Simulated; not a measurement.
Several starts with the same atoms were relaxed. C2H3F. Multiplicity 1 throughout.

Calculation: PBE/def2-TZVP, restricted.

```tsv
	start	first stationary point	final structure	point group	ΔE (kcal/mol)
A	[CH]CF	minimum	C=CF	Cs	0.0
B	C[C]F	first-order saddle (Cs; mode on H; against the end: another conformation, F–C–C–H torsions 58/180° against 4/119/131°)	same bonds	C1	53.9
C	C=CF	minimum	same bonds	Cs	0.0
```

A symmetric start tends to keep its symmetry and may stop on a saddle point; such points were followed down their imaginary modes. ΔE is the electronic energy of the final structure above the lowest one found. Bonds are judged by distance (1.2 times the sum of covalent radii, 1.32 for bridging hydrogen, 1.5 where pieces are held stiffly; atoms across a flat four-ring of two O, N, S or halogen bridges, and doubly bridged s-block atoms, are not joined). These are local relaxations, not a global search. Each isomer stands in the conformation that its start led to.
B: The multiplicity was held at 1; other spin states were not compared, and one may lie lower.
